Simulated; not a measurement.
**Abstraction of H: C3H5F + CH4N → C3H4F + CH5N**

Species: C3H5F (allyl fluoride) `C=CCF`, singlet; CH4N (methyl amino radical) `C[NH]`, doublet; C3H4F `[H]/[C]=C/CF`, doublet; CH5N (methylamine) `CN`, singlet. A radical takes H: the energy is the difference in strength between the C–H bond broken and the N–H bond made.

Shapes, held fixed at every level: PBE0-D4/def2-TZVP. Flexible molecules stand in one conformer, not always the lowest. Programs: an electronic-structure code. Electronic energies: no zero-point or thermal term.

(1) Estimate ΔE of this reaction.

Results:

(1) B2PLYP/def2-TZVPP gives ΔE = +50.4 kJ/mol; the levels span +49.1 to +57.9. The median of the levels is +50.4. No measured value is set beside it here. Spin contamination: C3H4F (⟨S²⟩ up to 0.93). Open shells run unrestricted.

```
               level                    kind  ΔE (kJ/mol)
       HF/def2-TZVPP            Hartree–Fock        +57.9
r2SCAN-D4/def2-TZVPP                meta-GGA        +49.1
 B3LYP-D4/def2-TZVPP           global hybrid        +53.0
  PBE0-D4/def2-TZVPP           global hybrid        +49.2
  wB97M-V/def2-TZVPP  range-separated hybrid        +50.4
  wB97X-V/def2-TZVPP  range-separated hybrid        +53.3
   B2PLYP/def2-TZVPP           double hybrid        +50.4
```

Timing: 31 timed runs behind this (inputs of 6 to 9 atoms) needed 1.1 to 39 s of wall time each (median 4.2 s), on 1 to 2 threads of AMD EPYC 7R13 or AMD EPYC 9R45 (Zen 5), where recorded, plus one NVIDIA H100 GPU for one of the runs. Some hosts and some GPUs were shared, and the program was a development build.
